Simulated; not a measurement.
The input, for the program:

```yaml
crystal:
  periodic: [false, false, false]
  atoms:
    - {symbol: Be, position_ang: [0.000000, 0.000000, 0.000000]}
    - {symbol: Na, position_ang: [0.000000, 0.000000, 2.819600]}
basis:
  gaussian: {orbitals: def2-SVP, fitting: {mean_field: def2-universal-jkfit}}
total_charge: -1
magnetization: {spin_polarized: false, initial_magnetization: 2}
correlation: {method: sc_nevpt2, electrons: outside_noble_gas, active_space: {window: {electrons: 4, orbitals: 4}, states: [{multiplicity: 4, weights: []}]}}
scf: {lower_state_search: off}
```

```sh
$ dft run in.yaml --threads 1 --pin off --events-out ev --progress --plain --max-ram 2393MiB
```

(1) What does the program do with this input?

## Answers

(1) Refused. The input was made wrong on purpose (impossible set of states or weights), so the run isn't a sound calculation of what was asked.
```
Error: set 0 has no weights, but each of its states needs one positive weight
```

Time and hardware: the run behind this (2 atoms in its input) lasted 0.03 s of wall time on one thread of Arm Neoverse V1. The host was shared, so the time is rough. The program was a development build.
